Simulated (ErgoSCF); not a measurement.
# BHandH/6-311+G(d) run of LiNH2 (SMILES [Li][NH2])

What is the vertical ionisation energy of LiNH2 at BHandH/6-311+G*? 

The results are computed with ErgoSCF 3.8.

2 further runs of the same task are left out: 2 set aside as unsound or not needed.

## 1. The molecule

LiNH2: 4 atoms, total charge 0, spin state singlet. As SMILES, `[Li][NH2]`. Geometry: a GFN2-xTB relaxation, a rough one for these elements and not checked as a minimum.

Bond lengths: Li1–N2 1.688 Å, N2–H3 1.015 Å, N2–H4 1.015 Å. Angles: Li1–N2–H3 128.4°, Li1–N2–H4 128.8°, H3–N2–H4 102.8°.

## 2. The energy at BHandH/6-311+G(d)

input.ego

```
set_nthreads(1)
molecule_inline
Li    -2.95708123    -0.34787968    -0.27984954
N      0.19696615     0.02171295     0.02042794
H      1.32243034     1.35485804    -0.77822701
H      1.43770364    -1.02869131     1.03764862
EOF
tmpdir = "."
charge = 0
basis = "6-311+Gs"
scf.max_number_of_iterations = 80
scf.output_mulliken_pop = 1
scf.use_diagonalization = 1
XC.type = "LMG"
run "BHandH"
```

Run with:

```console
$ ergo input.ego
```

The program printed:

```text
[...]
INDF Weighted mixed functional:
[...]
INSC Energy   1 =        -24.05665009829
[...]
INDE E_LUMO =         -0.02106591875
[...]
INSC Energy  12 =        -62.96764587917  ( diff     -0.000000000000554 )
[...]
RESC CONVERGED after  12 iterations.
RESC FINAL ENERGY:        -62.96764587917
[...]
INSC SCF: dipole_moment_x [atomic units] =      -1.76594755
INSC SCF: dipole_moment_y [atomic units] =      -0.20547851
INSC SCF: dipole_moment_z [atomic units] =      -0.16980993
[...]
```

Wall time 4.5 s (1 thread of Arm Neoverse V1, shared host); peak memory 0.26 GiB.

## 3. The doublet cation, same level

run.inp

```
# H2LiN, BHandH
set_nthreads("env")
molecule_inline
Li  -2.95708123  -0.34787968  -0.27984954
N    0.19696615   0.02171295   0.02042794
H    1.32243034   1.35485804  -0.77822701
H    1.43770364  -1.02869131   1.03764862
EOF
XC.type = "LMG"
scf.output_mulliken_pop = 1
spin_polarization = 1
charge = 1
basis = "6-311+Gs"
tmpdir = "."
scf.use_diagonalization = 1
scf.max_number_of_iterations = 80
run "BHandH"
```

Run with:

```console
$ ergo run.inp
```

The program printed:

```text
[...]
INDF Weighted mixed functional:
[...]
INSC Energy   1 =        -22.38727416847
[...]
INDE E_LUMO =         -0.31225496760
[...]
INSC Energy  12 =        -62.71037364824  ( diff     -0.000000000002728 )
[...]
RESC CONVERGED after  12 iterations.
RESC FINAL ENERGY:        -62.71037364824
RESC FINAL <S2> =          0.75339360729
[...]
INSC SCF: dipole_moment_x [atomic units] =      -1.66154212
INSC SCF: dipole_moment_y [atomic units] =      -0.19412239
INSC SCF: dipole_moment_z [atomic units] =      -0.15887796
[...]
```

Run time: 6.6 s. Hardware: 1 thread of Arm Neoverse V1, shared host; peak memory 0.26 GiB.

## 4. Summary of results

At BHandH/6-311+G*:

| quantity | value |
| --- | --- |
| singlet LiNH2: total energy | -62.96765 Eh |
| singlet LiNH2: dipole moment | 4.54 D |
| doublet cation: total energy | -62.71037 Eh |
| doublet cation: ⟨S²⟩ | 0.753 |
| vertical ionisation energy (to the doublet cation) | 7.001 eV |

The vertical ionisation energy comes to 7.00 eV (675 kJ/mol).
